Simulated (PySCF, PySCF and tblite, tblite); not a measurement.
# C₆H₁₁+: a path driven as a shift of bonds, and NMR exchange

How fast is a shift of bonds in C₆H₁₁+ (`C[C+]1CCCC1`), and when do the exchanging lines merge?

Programs: PySCF 2.14.0 with density-fitted response routines of our own, and tblite 0.8.0. All values are computed, except where a source is named. Atoms count from 0 throughout.

## Step 1: The starting structure

17 atoms, charge 1, multiplicity 1; geometry from: force field or distance geometry start.

Bonds of the start (Å): C0–C1 1.49, C0–H6 1.09, C0–H7 1.09, C0–H8 1.09, C1–C2 1.49, C1–C5 1.49, C2–C3 1.54, C2–H10 1.09, C2–H9 1.09, C3–C4 1.53, C3–H11 1.08, C3–H12 1.11, C4–C5 1.52, C4–H13 1.09, C4–H14 1.09, C5–H15 1.09, C5–H16 1.10.

## Step 2: GFN2-xTB relaxation, start minimum

Job settings and geometry (Å):

```
{"job": {"xc": "GFN2-xTB", "basis": "xTB", "kind": "relax"}, "charge": 1, "multiplicity": 1}
C      2.206600     0.075800    -0.171400
C      0.713600     0.071000    -0.164700
C     -0.087900    -1.135600    -0.505000
C     -1.520200    -0.586100    -0.424400
C     -1.449800     0.464900     0.684500
C     -0.109000     1.150400     0.455700
H      2.583000    -0.529100    -0.996600
H      2.598800    -0.312100     0.774100
H      2.580200     1.093700    -0.303800
H      0.120800    -1.510200    -1.505700
H      0.064300    -1.931000     0.222300
H     -1.817000    -0.135500    -1.365600
H     -2.249800    -1.378200    -0.175000
H     -2.279900     1.170700     0.623900
H     -1.475200    -0.003300     1.666200
H     -0.201100     1.989300    -0.228400
H      0.315800     1.517400     1.404200
```

Run with:

```bash
$ OMP_NUM_THREADS=1 python ens_run.py task.json out
```

This one command runs the whole study; its stages follow in the order run.

The program printed:

```text
step      E/eV     max force
  0    -489.61555    2.012
  1    -489.75706    0.817
  2    -489.80553    0.577
  3    -489.83381    0.446
  4    -489.84736    0.310
  5    -489.85533    0.232
  6    -489.86360    0.215
  7    -489.86914    0.164
  8    -489.87225    0.147
  9    -489.87436    0.148
 10    -489.87599    0.104
 11    -489.87710    0.073
 12    -489.87775    0.061
 13    -489.87818    0.050
 14    -489.87859    0.055
 15    -489.87900    0.050
 16    -489.87934    0.050
 17    -489.87958    0.044
 18    -489.87976    0.038
 19    -489.87992    0.028
 20    -489.88003    0.021
 21    -489.88010    0.021
 22    -489.88017    0.020
 23    -489.88023    0.020
 24    -489.88029    0.016
 25    -489.88033    0.015
 26    -489.88036    0.014
 27    -489.88038    0.014
 28    -489.88041    0.011
 29    -489.88043    0.011
 30    -489.88045    0.009
 31    -489.88046    0.009
 32    -489.88047    0.007
 33    -489.88048    0.006
 34    -489.88048    0.006
 35    -489.88049    0.006
 36    -489.88050    0.007
 37    -489.88051    0.008
 38    -489.88052    0.010
 39    -489.88054    0.014
 40    -489.88057    0.017
 41    -489.88061    0.016
 42    -489.88065    0.012
 43    -489.88068    0.011
 44    -489.88070    0.013
 45    -489.88073    0.016
 46    -489.88076    0.014
 47    -489.88079    0.010
 48    -489.88080    0.006
 49    -489.88080    0.006
 50    -489.88081    0.006
 51    -489.88081    0.006
 52    -489.88082    0.005
 53    -489.88082    0.003
```

Relaxing gained 0.265 eV and moved the atoms by 0.07 Å on average (rms).

## Step 3: Relaxed scan, to the middle

Job settings and geometry (Å):

```
{"job": {"xc": "GFN2-xTB", "basis": "xTB", "coordinate": [["d", [9, 2], 1], ["d", [9, 1], -1]], "kind": "drive"}, "charge": 1, "multiplicity": 1}
C      2.176528     0.081908    -0.185136
C      0.734212     0.037193    -0.092323
C     -0.097064    -1.067338    -0.539891
C     -1.548776    -0.589462    -0.407781
C     -1.472704     0.465173     0.699206
C     -0.086141     1.085498     0.488754
H      2.577301    -0.561361    -0.966394
H      2.584722    -0.287071     0.765482
H      2.555485     1.100261    -0.276524
H      0.178504    -1.461778    -1.521279
H      0.090401    -1.902144     0.153373
H     -1.871738    -0.136520    -1.345807
H     -2.235869    -1.396108    -0.169152
H     -2.273357     1.196339     0.636108
H     -1.518474    -0.003706     1.682779
H     -0.154265     1.866946    -0.286062
H      0.354234     1.584199     1.354737
```

The program printed:

```text
point  coordinate     E/eV
  0     -0.928     -489.84240
  1     -0.790     -489.74806
  2     -0.645     -489.62656
  3     -0.497     -489.61318
  4     -0.344     -489.47440
  5     -0.187     -489.34571
  6     -0.026     -489.24791
```

The highest point is number 6, 13.7 kcal/mol above the first.

## Step 4: Relaxed scan, from the middle, back

Job settings and geometry (Å):

```
{"job": {"xc": "GFN2-xTB", "basis": "xTB", "coordinate": [["d", [9, 2], 1], ["d", [9, 1], -1]], "kind": "drive"}, "charge": 1, "multiplicity": 1}
C      2.186267    -0.007273    -0.232608
C      0.711925    -0.023463    -0.144510
C     -0.154286    -1.072477    -0.521178
C     -1.532131    -0.834181    -0.006067
C     -1.536594     0.666316     0.323690
C     -0.066866     0.999032     0.624536
H      2.569853    -0.711246    -0.966926
H      2.591957    -0.289802     0.741416
H      2.562436     0.990375    -0.452519
H      0.150388    -0.117193    -1.325950
H      0.159985    -2.028496    -0.916191
H     -2.314176    -1.125347    -0.705182
H     -1.659738    -1.440996     0.896017
H     -1.875727     1.233767    -0.544894
H     -2.192373     0.908742     1.154860
H      0.204247     2.025051     0.378969
H      0.163321     0.854548     1.684955
```

The program printed:

```text
point  coordinate     E/eV
  0     -0.191     -489.34922
  1     -0.325     -489.45813
  2     -0.456     -489.57610
  3     -0.582     -489.68946
  4     -0.702     -489.78362
  5     -0.815     -489.84735
  6     -0.924     -489.87365
  7     -1.031     -489.85950
```

## Step 5: Relaxed scan, from the middle, on

job is that of step 4.

The program printed:

```text
point  coordinate     E/eV
  0      0.089     -489.19656
  1      0.237     -489.16004
  2      0.379     -489.15142
  3      0.521     -489.16724
  4      0.654     -489.19057
  5      0.780     -489.20009
  6      0.903     -489.18610
  7      1.018     -489.13515
```

The highest point is number 7, 1.4 kcal/mol above the first.

## Step 6: Nudged elastic band, leg 1

Job settings and geometry (Å):

```
{"job": {"xc": "GFN2-xTB", "basis": "xTB", "kind": "neb"}, "charge": 1, "multiplicity": 1}
C      2.173634     0.049856    -0.193608
C      0.731310     0.039188    -0.090813
C     -0.130282    -0.977431    -0.669660
C     -1.501620    -0.789231    -0.008941
C     -1.526433     0.707629     0.310720
C     -0.059317     1.024785     0.626087
H      2.523805    -0.371169    -1.137134
H      2.571125    -0.626551     0.574972
H      2.610781     1.029834    -0.012335
H     -0.208419    -0.720819    -1.739038
H      0.277560    -1.990189    -0.649997
H     -2.322394    -1.093687    -0.651844
H     -1.551087    -1.380009     0.906365
H     -1.845106     1.279241    -0.561590
H     -2.193779     0.948075     1.133272
H      0.246816     2.058041     0.442851
H      0.140381     0.867151     1.697525
```

The program printed:

```text
image   E - E0 / eV
  0       0.0000
  1       0.0038
  2       0.0412
  3       0.3637
  4       0.7279
  5       0.6940
  6       0.6786
```

The highest point is number 4, 16.8 kcal/mol above the first.

## Step 7: Saddle search, leg 1

Job settings and geometry (Å):

```
{"job": {"xc": "GFN2-xTB", "basis": "xTB", "kind": "saddle"}, "charge": 1, "multiplicity": 1}
C      2.183076    -0.043359    -0.229283
C      0.686954     0.008892    -0.248387
C     -0.171275    -1.095488    -0.486072
C     -1.521150    -0.843816     0.004883
C     -1.546947     0.656451     0.338837
C     -0.077079     1.012263     0.599490
H      2.571064    -0.804228    -0.901168
H      2.512793    -0.278620     0.781741
H      2.613588     0.919602    -0.493066
H      0.297848     0.127885    -1.353848
H      0.141459    -2.022661    -0.945687
H     -2.323194    -1.178271    -0.654087
H     -1.606710    -1.450142     0.919323
H     -1.923583     1.213053    -0.521491
H     -2.186046     0.882969     1.187233
H      0.159062     2.045646     0.356041
H      0.190141     0.849824     1.645540
```

The program printed:

```text
step      E/eV     max force
  0    -489.15304   0.0677
  1    -489.15277   0.0286
  2    -489.15280   0.0051
  3    -489.15280   0.0010
lowest wavenumbers (cm-1): -525.3 168.2 171.7 253.5 307.5 515.8
```

Point group C1; 1 imaginary mode, 525i cm⁻¹, carried by H9, C1, C2. Steps downhill from it reached both ends.

## Step 8: DFT refinement, start: PBE0-D3(BJ)/def2-SVP

Job settings and geometry (Å):

```
{"job": {"xc": "PBE0", "basis": "def2-SVP", "kind": "refine"}, "charge": 1, "multiplicity": 1}
C      2.173634     0.049856    -0.193608
C      0.731310     0.039188    -0.090813
C     -0.130282    -0.977431    -0.669660
C     -1.501620    -0.789231    -0.008941
C     -1.526433     0.707629     0.310720
C     -0.059317     1.024785     0.626087
H      2.523805    -0.371169    -1.137134
H      2.571125    -0.626551     0.574972
H      2.610781     1.029834    -0.012335
H     -0.208419    -0.720819    -1.739038
H      0.277560    -1.990189    -0.649997
H     -2.322394    -1.093687    -0.651844
H     -1.551087    -1.380009     0.906365
H     -1.845106     1.279241    -0.561590
H     -2.193779     0.948075     1.133272
H      0.246816     2.058041     0.442851
H      0.140381     0.867151     1.697525
```

The program printed:

```text
step      E/eV     max force
  0     -6381.86854   0.9050
  1     -6381.94312   0.1690
  2     -6381.94440   0.1388
  3     -6381.94589   0.0820
  4     -6381.94623   0.0263
  5     -6381.94633   0.0478
  6     -6381.94639   0.0184
  7     -6381.94642   0.0105
```

Run time: 74 s. Hardware: 1 thread of Arm Neoverse V2, shared host; peak memory 0.58 GiB.

Gain 0.078 eV; displacement 0.07 Å root mean square.

**DFT refinement, saddle of leg 1: PBE0-D3(BJ)/def2-SVP**

Job settings and geometry (Å):

```
{"job": {"xc": "PBE0", "basis": "def2-SVP", "kind": "refine"}, "charge": 1, "multiplicity": 1}
C      2.185738    -0.038989    -0.228703
C      0.691113     0.001172    -0.235027
C     -0.169905    -1.094432    -0.488893
C     -1.525533    -0.841701    -0.004452
C     -1.545296     0.654622     0.347677
C     -0.073220     1.009665     0.602317
H      2.576855    -0.817605    -0.878259
H      2.527485    -0.236038     0.786941
H      2.603600     0.919758    -0.527688
H      0.289295     0.099122    -1.346675
H      0.139002    -2.027221    -0.940681
H     -2.319168    -1.156882    -0.682896
H     -1.635401    -1.463173     0.896270
H     -1.928919     1.222240    -0.501551
H     -2.177368     0.871411     1.203815
H      0.163642     2.040628     0.348669
H      0.198081     0.857421     1.649135
```

The program printed:

```text
step      E/eV     max force
  0     -6381.35815   1.0142
  1     -6381.39358   0.3781
  2     -6381.36937   0.3544
  3     -6381.36005   0.3837
  4     -6381.36908   0.2968
  5     -6381.36808   0.2958
  6     -6381.38797   0.2975
  7     -6381.43516   0.3435
  8     -6381.48584   0.4518
  9     -6381.55543   0.6599
 10     -6381.60171   1.3405
 11     -6381.59176   0.5187
 12     -6381.64548   0.5302
 13     -6381.68522   0.4811
 14     -6381.72607   0.4391
 15     -6381.75784   0.5003
 16     -6381.79027   0.3145
 17     -6381.82220   0.5304
 18     -6381.81262   0.2129
 19     -6381.83044   0.3354
 20     -6381.82562   0.6378
 21     -6381.83515   0.1977
 22     -6381.84447   0.1095
 23     -6381.85111   0.2286
 24     -6381.84540   0.2194
```

It took 4.1 min on 1 thread of Arm Neoverse V2, shared host; peak memory 0.63 GiB.

**What went wrong.** The run ended before it met its thresholds. Numbers from the part that failed are no properties of the molecule.

## Step 9: Shieldings, start: PBE0/pcSseg-1

Job settings and geometry (Å):

```
{"job": {"kind": "nmr", "xc": "PBE0", "basis": "pcSseg-1", "pop": false}, "charge": 1, "multiplicity": 1}
C      2.173634     0.049856    -0.193608
C      0.731310     0.039188    -0.090813
C     -0.130282    -0.977431    -0.669660
C     -1.501620    -0.789231    -0.008941
C     -1.526433     0.707629     0.310720
C     -0.059317     1.024785     0.626087
H      2.523805    -0.371169    -1.137134
H      2.571125    -0.626551     0.574972
H      2.610781     1.029834    -0.012335
H     -0.208419    -0.720819    -1.739038
H      0.277560    -1.990189    -0.649997
H     -2.322394    -1.093687    -0.651844
H     -1.551087    -1.380009     0.906365
H     -1.845106     1.279241    -0.561590
H     -2.193779     0.948075     1.133272
H      0.246816     2.058041     0.442851
H      0.140381     0.867151     1.697525
```

The program printed:

```text
coarse grid: 13336 points
cycle   1  E = -234.5721471810  dE =  9.880e-01  |g| = 4.024e-01  |ddm| = 3.527e+00
cycle   2  E = -234.5567492815  dE =  1.540e-02  |g| = 4.869e-01  |ddm| = 8.384e-01
cycle   3  E = -234.6129275835  dE = -5.618e-02  |g| = 4.911e-02  |ddm| = 4.138e-01
cycle   4  E = -234.6134408091  dE = -5.132e-04  |g| = 2.133e-02  |ddm| = 5.906e-02
cycle   5  E = -234.6135577605  dE = -1.170e-04  |g| = 3.965e-03  |ddm| = 2.211e-02
cycle   6  E = -234.6135613432  dE = -3.583e-06  |g| = 8.870e-04  |ddm| = 4.891e-03
final grid: 126344 points
cycle   7  E = -234.6492603617  dE = -3.809e-05  |g| = 7.844e-03  |ddm| = 3.050e-02
cycle   8  E = -234.6492553443  dE =  5.017e-06  |g| = 9.127e-03  |ddm| = 1.475e-02
cycle   9  E = -234.6492765559  dE = -2.121e-05  |g| = 6.401e-04  |ddm| = 8.299e-03
cycle  10  E = -234.6492766420  dE = -8.610e-08  |g| = 1.813e-04  |ddm| = 6.676e-04
cycle  11  E = -234.6492766497  dE = -7.649e-09  |g| = 3.462e-05  |ddm| = 1.533e-04
cycle  12  E = -234.6492766499  dE = -2.372e-10  |g| = 1.401e-05  |ddm| = 3.999e-05
converged SCF energy = -234.6492766499

GIAO shielding tensors (ppm)
atom      isotropic    diamagn.    paramagn.     s11        s22        s33       span
  0 C      143.707     247.795    -104.088    101.621    160.135    169.366     67.744
  1 C     -169.895     267.276    -437.171   -338.030   -305.403    133.747    471.778
  2 C      118.130     252.649    -134.518     86.970    121.987    145.435     58.465
  3 C      155.635     249.678     -94.044    121.314    169.511    176.080     54.766
  4 C      156.652     249.704     -93.052    124.318    170.376    175.262     50.944
  5 C      119.108     252.767    -133.659     89.962    120.600    146.760     56.798
  6 H       27.311      27.274       0.037     23.504     26.907     31.522      8.017
  7 H       28.025      26.374       1.651     24.531     25.952     33.592      9.061
  8 H       27.366      27.648      -0.282     23.465     27.305     31.330      7.865
  9 H       27.907      29.551      -1.644     22.812     27.268     33.641     10.829
 10 H       27.181      30.024      -2.843     23.159     27.060     31.323      8.164
 11 H       28.630      28.952      -0.322     24.020     26.351     35.519     11.499
 12 H       29.280      30.428      -1.148     24.654     27.532     35.653     10.999
 13 H       29.182      30.229      -1.048     24.503     27.493     35.550     11.047
 14 H       28.706      28.935      -0.229     24.036     26.428     35.654     11.617
 15 H       27.197      29.616      -2.419     22.746     27.066     31.779      9.032
 16 H       27.678      29.625      -1.946     22.707     27.282     33.047     10.340
```

Run time: 13 s. Hardware: 1 thread of Arm Neoverse V2, shared host; peak memory 0.75 GiB.

This run: HOMO -14.05 eV, LUMO -8.40 eV.

## Step 10: Shieldings, saddle of leg 1: PBE0/pcSseg-1

Job settings and geometry (Å):

```
{"job": {"kind": "nmr", "xc": "PBE0", "basis": "pcSseg-1", "pop": false}, "charge": 1, "multiplicity": 1}
C      2.185738    -0.038989    -0.228703
C      0.691113     0.001172    -0.235027
C     -0.169905    -1.094432    -0.488893
C     -1.525533    -0.841701    -0.004452
C     -1.545296     0.654622     0.347677
C     -0.073220     1.009665     0.602317
H      2.576855    -0.817605    -0.878259
H      2.527485    -0.236038     0.786941
H      2.603600     0.919758    -0.527688
H      0.289295     0.099122    -1.346675
H      0.139002    -2.027221    -0.940681
H     -2.319168    -1.156882    -0.682896
H     -1.635401    -1.463173     0.896270
H     -1.928919     1.222240    -0.501551
H     -2.177368     0.871411     1.203815
H      0.163642     2.040628     0.348669
H      0.198081     0.857421     1.649135
```

The program printed:

```text
coarse grid: 13336 points
cycle   1  E = -234.5547082201  dE =  1.023e+00  |g| = 3.769e-01  |ddm| = 3.500e+00
cycle   2  E = -234.5476589036  dE =  7.049e-03  |g| = 4.254e-01  |ddm| = 1.026e+00
cycle   3  E = -234.5937304337  dE = -4.607e-02  |g| = 4.679e-02  |ddm| = 4.663e-01
cycle   4  E = -234.5941568589  dE = -4.264e-04  |g| = 2.310e-02  |ddm| = 5.366e-02
cycle   5  E = -234.5942843613  dE = -1.275e-04  |g| = 5.344e-03  |ddm| = 2.221e-02
cycle   6  E = -234.5942909231  dE = -6.562e-06  |g| = 1.549e-03  |ddm| = 6.174e-03
final grid: 126344 points
cycle   7  E = -234.6301610671  dE = -4.326e-05  |g| = 6.808e-03  |ddm| = 3.593e-02
cycle   8  E = -234.6301589022  dE =  2.165e-06  |g| = 7.531e-03  |ddm| = 1.182e-02
cycle   9  E = -234.6301731949  dE = -1.429e-05  |g| = 4.269e-04  |ddm| = 6.266e-03
cycle  10  E = -234.6301732304  dE = -3.550e-08  |g| = 1.640e-04  |ddm| = 5.216e-04
cycle  11  E = -234.6301732366  dE = -6.232e-09  |g| = 3.067e-05  |ddm| = 1.482e-04
cycle  12  E = -234.6301732368  dE = -2.000e-10  |g| = 9.717e-06  |ddm| = 3.704e-05
converged SCF energy = -234.6301732368

GIAO shielding tensors (ppm)
atom      isotropic    diamagn.    paramagn.     s11        s22        s33       span
  0 C      167.095     242.636     -75.541    150.384    163.335    187.566     37.182
  1 C       52.177     261.512    -209.335     -3.081     27.715    131.898    134.980
  2 C      -68.834     261.208    -330.042   -209.684   -125.060    128.243    337.926
  3 C      136.496     252.711    -116.215    115.064    138.086    156.338     41.274
  4 C      159.934     249.346     -89.412    130.356    173.717    175.728     45.372
  5 C      148.816     247.284     -98.469    120.574    152.206    173.667     53.093
  6 H       28.984      27.267       1.717     24.235     27.007     35.711     11.476
  7 H       29.321      27.306       2.015     25.073     27.055     35.835     10.762
  8 H       28.910      26.758       2.152     24.368     27.328     35.033     10.666
  9 H       30.767      30.654       0.114     24.326     30.975     37.001     12.676
 10 H       20.824      31.954     -11.130     15.022     22.637     24.814      9.793
 11 H       27.600      28.134      -0.534     23.366     25.680     33.756     10.390
 12 H       28.182      28.646      -0.464     23.545     26.124     34.878     11.334
 13 H       29.359      29.943      -0.584     24.259     27.485     36.333     12.074
 14 H       28.645      28.613       0.032     23.957     26.263     35.715     11.757
 15 H       28.477      29.944      -1.467     23.981     27.301     34.150     10.170
 16 H       28.979      30.570      -1.591     24.171     28.103     34.662     10.492
```

It took 13 s on 1 thread of Arm Neoverse V2, shared host; peak memory 0.75 GiB.

Key values: HOMO -14.18 eV, LUMO -7.68 eV.

(Part 1 of 2 ends here.)
